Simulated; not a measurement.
**Polycrystal shear modulus of wurtzite CdSe at several levels of theory**

No measured value is used here.

```
level (code)     value (GPa)
---------------  -----------
LDA            17.1
PBE            13.0
PBEsol         15.0
r²SCAN   (withheld)
```

Q: Some entries are withheld; supply them.

A: 
- r²SCAN, value (GPa): 14.0

Values are at the measured cell. Cutoffs differ between the levels. The program's density-functional and Hartree–Fock values are scalar-relativistic unless marked +SOC, with PAW data made under PBE.
